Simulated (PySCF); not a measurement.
All of these have the formula C4H11N. Computed, not measured: PySCF 2.14.0, density-fitted response routines, TDDFT B3LYP/def2-SVPD, vertical, gas phase, core orbitals frozen in the response. Geometries: PBE0-D3(BJ)/def2-SVP; one conformer of each isolated species. Triplets are in the Tamm–Dancoff approximation.

A. `CC(C)(C)N`
B. `CCN(C)C`
C. `CNC(C)C`

Lowest singlet levels (six at most, fewer where fewer were computed) with oscillator strengths:

1. 226 nm (f 0.025); 203 nm (f 0.024); 197 nm (f 0.008); 182 nm (f 0.069); 173 nm (f 0.058); 169 nm (f 0.022); T1 5.33 eV
2. 219 nm (f 0.007); 194 nm (f 0.019); 190 nm (f 0.015); 182 nm (f 0.098); 170 nm (f 0.017); 159 nm (f 0.005); T1 5.48 eV
3. 208 nm (f 0.034); 173 nm (f 0.001); 173 nm (f 0.001); 165 nm (f 0.009); 159 nm (f 0.021); 159 nm (f 0.006); T1 5.76 eV

**Question.** Which spectrum belongs to which structure?

**Answer.** 1 = B, 2 = C, 3 = A.
- A: S1 at 5.96 eV, HOMO→LUMO (97%); Löwdin shares by element: HOMO nitrogen 63%, carbon 18% or more, hydrogen 6% or more; LUMO carbon 36% or more, hydrogen 7% or more (atoms not listed hold the other 57%); HOMO -6.69 and LUMO 0.23 eV; point group Cs.
- B: S1 at 5.50 eV, HOMO→LUMO (98%); Löwdin shares by element: HOMO nitrogen 57%, carbon 23% or more (atoms not listed hold the other 20%); LUMO carbon 48% (atoms not listed hold the other 52%); HOMO -5.89 and LUMO 0.48 eV.
- C: S1 at 5.66 eV, HOMO→LUMO (95%); Löwdin shares by element: HOMO nitrogen 59%, carbon 20% or more, hydrogen 5% or more (atoms not listed hold the other 16%); LUMO carbon 37% or more, hydrogen 10% or more (atoms not listed hold the other 53%); HOMO -6.19 and LUMO 0.45 eV.

Timing: 3 timed runs behind this (TDDFT B3LYP/def2-SVPD; inputs of 16 atoms) took 45 to 60 s of wall time each, on one thread (processor not recorded).
